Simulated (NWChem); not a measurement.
# acetone (C₃H₆O); SMILES CC(=O)C

All runs: NWChem. Pople sets run with spherical d functions. Coordinates come from a PBE0/def2-SVP optimisation. Total energies compare along this basis series because the functional is fixed.

```tsv
level	basis functions	energy (Ha)	highest occupied level (eV)	orbital gap (eV)	dipole (D)
B3LYP/STO-3G	26	-190.6685	-3.85	6.39	1.74
B3LYP/3-21G	48	-192.0913	-6.43	6.35	2.63
B3LYP/6-31G*	68	-193.1518	-6.63	6.39	2.78
B3LYP/6-31+G*	84	-193.1626	-7.02	6.34	3.14
B3LYP/def2-SVP	86	-193.0133	-6.79	6.38	2.79
B3LYP/def2-SVPD	131	-193.0293	-7.09	6.31	3.11
B3LYP/def2-TZVP	160	-193.2379	-7.00	6.36	2.98
B3LYP/6-311++G**	130	-193.2180	-7.06	6.29	3.12
B3LYP/aug-cc-pVTZ	322	-193.2358	-7.04	6.28	(withheld)
```

Some entries are withheld; supply them.


- B3LYP/aug-cc-pVTZ, dipole (D): 3.06
